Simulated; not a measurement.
**Nudged elastic band run: C2H2FNO**

Input:

```yaml
crystal:
  periodic: [false, false, false]
  atoms:
    - { symbol: O, position_ang: [-0.974286, -2.51606, -0.300755] }
    - { symbol: C, position_ang: [-0.40812, -1.519581, -0.017837] }
    - { symbol: "N", position_ang: [0.244923, -0.561322, 0.356909] }
    - { symbol: C, position_ang: [0.321715, 0.829911, 0.07554] }
    - { symbol: F, position_ang: [-0.605145, 1.224065, -0.867204] }
    - { symbol: H, position_ang: [1.340336, 1.071106, -0.305454] }
    - { symbol: H, position_ang: [0.141776, 1.403882, 1.0131] }
basis:
  gaussian: { orbitals: def2-SVP }
hamiltonian:
  xc: pbe
  dispersion: d4
neb:
  order_check: false
  images: 5
  f_tol: 0.2
  max_iterations: 60
  final_atoms:
    - { symbol: O, position_ang: [-0.46014041, -1.959204, -0.62237579] }
    - { symbol: C, position_ang: [0.15672038, -1.22108261, 0.11374528] }
    - { symbol: "N", position_ang: [0.61855504, 0.05397178, -0.23574691] }
    - { symbol: C, position_ang: [0.01384838, 1.15340402, -0.19025167] }
    - { symbol: F, position_ang: [-1.24224917, 1.31091813, 0.26281719] }
    - { symbol: H, position_ang: [0.52039481, -1.52202409, 1.13888709] }
    - { symbol: H, position_ang: [0.45406998, 2.11601777, -0.5127762] }
  initial_path:
    images:
      - { positions_ang: [[-0.974286, -2.51606, -0.300755], [-0.40812, -1.519581, -0.017837], [0.244923, -0.561322, 0.356909], [0.321715, 0.829911, 0.07554], [-0.605145, 1.224065, -0.867204], [1.340336, 1.071106, -0.305454], [0.141776, 1.403882, 1.0131]] }
      - { positions_ang: [[-0.73253326, -2.39751301, -0.43419476], [-0.36055543, -1.42106062, 0.00186961], [0.08337418, -0.48630924, 0.50202886], [0.36577684, 0.84388381, 0.13259384], [-0.53400346, 1.24974144, -0.84496808], [0.99586568, 0.65621114, -0.41245717], [0.24327446, 1.4870475, 1.0094267]] }
      - { positions_ang: [[-0.49078052, -2.27896603, -0.56763452], [-0.31299086, -1.32254024, 0.02157622], [-0.07817464, -0.41129648, 0.64714873], [0.40983868, 0.85785661, 0.18964768], [-0.46286193, 1.27541787, -0.82273216], [0.65139536, 0.24131628, -0.51946035], [0.34477291, 1.57021299, 1.0057534]] }
      - { positions_ang: [[-0.24902778, -2.16041904, -0.70107428], [-0.26542629, -1.22401986, 0.04128283], [-0.23972345, -0.33628373, 0.79226859], [0.45390051, 0.87182942, 0.24670152], [-0.39172039, 1.30109431, -0.80049624], [0.30692504, -0.17357858, -0.62646352], [0.44627137, 1.65337849, 1.0020801]] }
      - { positions_ang: [[-0.31939866, -2.09334736, -0.67484145], [-0.12471073, -1.22304078, 0.06543698], [0.04636938, -0.20619856, 0.44959676], [0.30721647, 0.96568762, 0.10105046], [-0.67522998, 1.30436891, -0.44605843], [0.37808163, -0.62306042, -0.03801332], [0.4488709, 1.80759158, 0.497128]] }
      - { positions_ang: [[-0.38976954, -2.02627568, -0.64860862], [0.01600482, -1.22206169, 0.08959113], [0.33246221, -0.07611339, 0.10692493], [0.16053243, 1.05954582, -0.0446006], [-0.95873958, 1.30764352, -0.09162062], [0.44923822, -1.07254225, 0.55043689], [0.45147044, 1.96180467, -0.0078241]] }
      - { positions_ang: [[-0.46014041, -1.959204, -0.62237579], [0.15672038, -1.22108261, 0.11374528], [0.61855504, 0.05397178, -0.23574691], [0.01384838, 1.15340402, -0.19025167], [-1.24224917, 1.31091813, 0.26281719], [0.52039481, -1.52202409, 1.13888709], [0.45406998, 2.11601777, -0.5127762]] }
```

Command:

```bash
$ dft run input.yaml --threads 1 --pin off --max-ram 2048MiB --backend cpu --events-out ev --progress --plain --runs-dir out
```

Output, in part (warnings, iteration lines):

```
NEB end point (image 0): max|allowed force component| = 1.346e-2 eV/Å (the criterion of neb.relax_end_points is 4.000e-2)
NEB end point (image 6): max|allowed force component| = 1.193e-2 eV/Å (the criterion of neb.relax_end_points is 4.000e-2)
NEB iter   1: max|band force component| = 4.180e1 eV/Å  barrier→ = 21.5170 eV  barrier← = 20.9306 eV  Δτ_max = 0.2000 Å  (196 SCF iters)
NEB iter   2: max|band force component| = 1.562e1 eV/Å  barrier→ = 9.4491 eV  barrier← = 8.8627 eV  Δτ_max = 0.2000 Å  (188 SCF iters)
NEB iter   3: max|band force component| = 9.474e0 eV/Å  barrier→ = 7.2977 eV  barrier← = 6.7113 eV  Δτ_max = 0.1932 Å  (183 SCF iters)
NEB iter   4: max|band force component| = 4.863e0 eV/Å  barrier→ = 5.8104 eV  barrier← = 5.2239 eV  Δτ_max = 0.1951 Å  (177 SCF iters)
NEB iter   5: max|band force component| = 2.697e0 eV/Å  barrier→ = 5.3263 eV  barrier← = 4.7399 eV  Δτ_max = 0.1962 Å  (181 SCF iters)
NEB iter   6: max|band force component| = 2.325e0 eV/Å  barrier→ = 5.2335 eV  barrier← = 4.6471 eV  Δτ_max = 0.2000 Å  (183 SCF iters)
NEB iter   7: max|band force component| = 9.866e0 eV/Å  barrier→ = 4.7055 eV  barrier← = 4.1190 eV  Δτ_max = 0.1051 Å  (181 SCF iters)
NEB iter   8: max|band force component| = 6.781e0 eV/Å  barrier→ = 4.2359 eV  barrier← = 3.6495 eV  Δτ_max = 0.0983 Å  (175 SCF iters)
NEB iter   9: max|band force component| = 3.710e0 eV/Å  barrier→ = 4.0041 eV  barrier← = 3.4177 eV  Δτ_max = 0.2000 Å  (169 SCF iters)
NEB iter  10: max|band force component| = 4.307e0 eV/Å  barrier→ = 3.8628 eV  barrier← = 3.2764 eV  Δτ_max = 0.0984 Å  (183 SCF iters)
NEB iter  11: max|band force component| = 3.234e0 eV/Å  barrier→ = 4.0274 eV  barrier← = 3.4410 eV  Δτ_max = 0.1028 Å  (177 SCF iters)
NEB iter  12: max|band force component| = 2.905e0 eV/Å  barrier→ = 4.0998 eV  barrier← = 3.5133 eV  Δτ_max = 0.1020 Å  (173 SCF iters)
NEB iter  13: max|band force component| = 1.831e0 eV/Å  barrier→ = 3.9887 eV  barrier← = 3.4023 eV  Δτ_max = 0.1019 Å  (167 SCF iters)
NEB iter  14: max|band force component| = 1.806e0 eV/Å  barrier→ = 3.8241 eV  barrier← = 3.2377 eV  Δτ_max = 0.1007 Å  (173 SCF iters)
NEB iter  15: max|band force component| = 1.664e0 eV/Å  barrier→ = 3.6257 eV  barrier← = 3.0393 eV  Δτ_max = 0.0998 Å  (170 SCF iters)
NEB iter  16: max|band force component| = 1.394e0 eV/Å  barrier→ = 3.4063 eV  barrier← = 2.8199 eV  Δτ_max = 0.0987 Å  (179 SCF iters)
NEB iter  17: max|band force component| = 2.197e0 eV/Å  barrier→ = 3.2235 eV  barrier← = 2.6371 eV  Δτ_max = 0.0499 Å  (169 SCF iters)
NEB iter  18: max|band force component| = 1.775e0 eV/Å  barrier→ = 3.2101 eV  barrier← = 2.6236 eV  Δτ_max = 0.0500 Å  (159 SCF iters)
NEB iter  19: max|band force component| = 1.787e0 eV/Å  barrier→ = 3.2127 eV  barrier← = 2.6263 eV  Δτ_max = 0.1000 Å  (162 SCF iters)
NEB iter  20: max|band force component| = 1.479e0 eV/Å  barrier→ = 3.1107 eV  barrier← = 2.5243 eV  Δτ_max = 0.2000 Å  (172 SCF iters)
NEB iter  21: max|band force component| = 1.350e0 eV/Å  barrier→ = 2.6095 eV  barrier← = 2.0231 eV  Δτ_max = 0.0998 Å  (172 SCF iters)
NEB iter  22: max|band force component| = 9.056e-1 eV/Å  barrier→ = 2.6926 eV  barrier← = 2.1062 eV  Δτ_max = 0.1040 Å  (160 SCF iters)
NEB iter  23: max|band force component| = 9.361e-1 eV/Å  barrier→ = 2.9826 eV  barrier← = 2.3962 eV  Δτ_max = 0.1010 Å  (169 SCF iters)
NEB iter  24: max|band force component| = 7.882e-1 eV/Å  barrier→ = 2.6007 eV  barrier← = 2.0143 eV  Δτ_max = 0.1014 Å  (162 SCF iters)
NEB iter  25: max|band force component| = 9.345e-1 eV/Å  barrier→ = 2.5562 eV  barrier← = 1.9698 eV  Δτ_max = 0.0507 Å  (160 SCF iters)
NEB iter  26: max|band force component| = 9.023e-1 eV/Å  barrier→ = 2.5203 eV  barrier← = 1.9339 eV  Δτ_max = 0.0506 Å  (151 SCF iters)
NEB iter  27: max|band force component| = 8.428e-1 eV/Å  barrier→ = 2.5195 eV  barrier← = 1.9331 eV  Δτ_max = 0.0504 Å  (150 SCF iters)
NEB iter  28: max|band force component| = 8.530e-1 eV/Å  barrier→ = 2.5833 eV  barrier← = 1.9969 eV  Δτ_max = 0.1005 Å  (153 SCF iters)
NEB iter  29: max|band force component| = 6.257e-1 eV/Å  barrier→ = 2.6082 eV  barrier← = 2.0218 eV  Δτ_max = 0.0998 Å  (152 SCF iters)
NEB iter  30: max|band force component| = 7.190e-1 eV/Å  barrier→ = 2.4107 eV  barrier← = 1.8243 eV  Δτ_max = 0.0505 Å  (152 SCF iters)
NEB iter  31: max|band force component| = 5.098e-1 eV/Å  barrier→ = 2.4211 eV  barrier← = 1.8347 eV  Δτ_max = 0.0502 Å  (154 SCF iters)
NEB iter  32: max|band force component| = 5.178e-1 eV/Å  barrier→ = 2.5114 eV  barrier← = 1.9249 eV  Δτ_max = 0.0500 Å  (153 SCF iters)
NEB iter  33: max|band force component| = 5.916e-1 eV/Å  barrier→ = 2.7613 eV  barrier← = 2.1748 eV  Δτ_max = 0.0500 Å  (152 SCF iters)
NEB iter  34: max|band force component| = 6.864e-1 eV/Å  barrier→ = 3.1169 eV  barrier← = 2.5304 eV  Δτ_max = 0.0251 Å  (153 SCF iters)
NEB iter  35: max|band force component| = 7.243e-1 eV/Å  barrier→ = 3.3079 eV  barrier← = 2.7215 eV  Δτ_max = 0.0125 Å  (157 SCF iters)
NEB iter  36: max|band force component| = 7.208e-1 eV/Å  barrier→ = 3.4035 eV  barrier← = 2.8170 eV  Δτ_max = 0.0125 Å  (158 SCF iters)
NEB iter  37: max|band force component| = 7.062e-1 eV/Å  barrier→ = 3.4804 eV  barrier← = 2.8940 eV  Δτ_max = 0.0125 Å  (158 SCF iters)
NEB iter  38: max|band force component| = 6.815e-1 eV/Å  barrier→ = 3.5539 eV  barrier← = 2.9675 eV  Δτ_max = 0.0125 Å  (160 SCF iters)
NEB iter  39: max|band force component| = 6.479e-1 eV/Å  barrier→ = 3.6192 eV  barrier← = 3.0328 eV  Δτ_max = 0.0251 Å  (158 SCF iters)
NEB iter  40: max|band force component| = 6.217e-1 eV/Å  barrier→ = 3.7521 eV  barrier← = 3.1657 eV  Δτ_max = 0.0502 Å  (156 SCF iters)
NEB iter  41: max|band force component| = 3.847e0 eV/Å  barrier→ = 4.0428 eV  barrier← = 3.4564 eV  CI = image 1  Δτ_max = 0.0503 Å  (151 SCF iters)
NEB iter  42: max|band force component| = 3.744e0 eV/Å  barrier→ = 4.2510 eV  barrier← = 3.6646 eV  CI = image 1  Δτ_max = 0.1009 Å  (152 SCF iters)
NEB iter  43: max|band force component| = 3.497e0 eV/Å  barrier→ = 4.4331 eV  barrier← = 3.8467 eV  CI = image 1  Δτ_max = 0.2000 Å  (173 SCF iters)
NEB iter  44: max|band force component| = 2.353e0 eV/Å  barrier→ = 4.3301 eV  barrier← = 3.7437 eV  CI = image 1  Δτ_max = 0.2000 Å  (186 SCF iters)
NEB iter  45: max|band force component| = 2.193e0 eV/Å  barrier→ = 4.2067 eV  barrier← = 3.6203 eV  CI = image 1  Δτ_max = 0.1502 Å  (182 SCF iters)
NEB iter  46: max|band force component| = 1.905e0 eV/Å  barrier→ = 4.1404 eV  barrier← = 3.5540 eV  CI = image 1  Δτ_max = 0.1987 Å  (172 SCF iters)
NEB iter  47: max|band force component| = 1.115e0 eV/Å  barrier→ = 4.0468 eV  barrier← = 3.4604 eV  CI = image 1  Δτ_max = 0.1127 Å  (173 SCF iters)
NEB iter  48: max|band force component| = 7.181e-1 eV/Å  barrier→ = 4.0237 eV  barrier← = 3.4373 eV  CI = image 1  Δτ_max = 0.1028 Å  (160 SCF iters)
NEB iter  49: max|band force component| = 6.214e-1 eV/Å  barrier→ = 3.9978 eV  barrier← = 3.4114 eV  CI = image 1  Δτ_max = 0.1563 Å  (167 SCF iters)
NEB iter  50: max|band force component| = 5.882e-1 eV/Å  barrier→ = 3.9424 eV  barrier← = 3.3560 eV  CI = image 1  Δτ_max = 0.1951 Å  (167 SCF iters)
NEB iter  51: max|band force component| = 6.197e-1 eV/Å  barrier→ = 3.8881 eV  barrier← = 3.3017 eV  CI = image 1  Δτ_max = 0.0990 Å  (172 SCF iters)
NEB iter  52: max|band force component| = 5.068e-1 eV/Å  barrier→ = 3.8885 eV  barrier← = 3.3021 eV  CI = image 1  Δτ_max = 0.0978 Å  (178 SCF iters)
NEB iter  53: max|band force component| = 3.984e-1 eV/Å  barrier→ = 3.8797 eV  barrier← = 3.2933 eV  CI = image 1  Δτ_max = 0.0991 Å  (169 SCF iters)
NEB iter  54: max|band force component| = 5.383e-1 eV/Å  barrier→ = 3.8741 eV  barrier← = 3.2877 eV  CI = image 1  Δτ_max = 0.0491 Å  (177 SCF iters)
NEB iter  55: max|band force component| = 2.888e-1 eV/Å  barrier→ = 3.8701 eV  barrier← = 3.2837 eV  CI = image 1  Δτ_max = 0.0493 Å  (154 SCF iters)
NEB iter  56: max|band force component| = 2.390e-1 eV/Å  barrier→ = 3.8671 eV  barrier← = 3.2807 eV  CI = image 1  Δτ_max = 0.0492 Å  (155 SCF iters)
NEB iter  57: max|band force component| = 2.322e-1 eV/Å  barrier→ = 3.8638 eV  barrier← = 3.2773 eV  CI = image 1  Δτ_max = 0.0490 Å  (157 SCF iters)
NEB iter  58: max|band force component| = 2.810e-1 eV/Å  barrier→ = 3.8608 eV  barrier← = 3.2744 eV  CI = image 1  Δτ_max = 0.0246 Å  (154 SCF iters)
NEB iter  59: max|band force component| = 2.858e-1 eV/Å  barrier→ = 3.8600 eV  barrier← = 3.2736 eV  CI = image 1  Δτ_max = 0.0246 Å  (158 SCF iters)
NEB iter  60: max|band force component| = 2.742e-1 eV/Å  barrier→ = 3.8568 eV  barrier← = 3.2704 eV  CI = image 1  Δτ_max = 0.0245 Å  (160 SCF iters)
Error: NEB band did not converge after 60 iterations: max|band force component| = 2.74e-1 eV/Å (threshold 2.0e-1); raise `neb.max_iterations` in a new run, which can start from the last band evaluated (`neb.initial_path`, with `crystal.atoms` and `neb.final_atoms` set to its first and last images), …
```

It did not converge within its limit. The band didn't meet its force threshold, so its energies are provisional: the largest band force was still 0.27 eV/Å, and over the last iterations the top stayed at 3.86 eV. Neighbouring images lie up to 2.9 Å apart, so the band is torn or far too coarse. The orbitals stay closed-shell, which can raise the energy where a bond breaks towards radicals; this wasn't checked here.

Final band (atoms are numbered from 1 in the order of the input):

| image | path coordinate (Å) | energy (kJ/mol) | C4–H6 (Å) | C2–H6 (Å) |
| --- | --- | --- | --- | --- |
| 0 | 0.00 | 0.0 | 1.11 | 3.14 |
| 1 | 1.53 | 372.1 | 1.54 | 2.30 |
| 2 | 4.36 | 120.2 | 1.88 | 4.16 |
| 3 | 7.22 | 122.7 | 1.88 | 4.14 |
| 4 | 10.08 | 243.5 | 2.31 | 1.14 |
| 5 | 12.89 | 56.7 | 2.99 | 1.13 |
| 6 | 15.69 | 56.6 | 3.03 | 1.13 |

Time of the run: 15 min on 1 thread of Intel(R) Xeon(R) Platinum 8259CL CPU @ 2.50GHz (Skylake/Cascade Lake), on a shared host, peak memory 0.13 GiB.
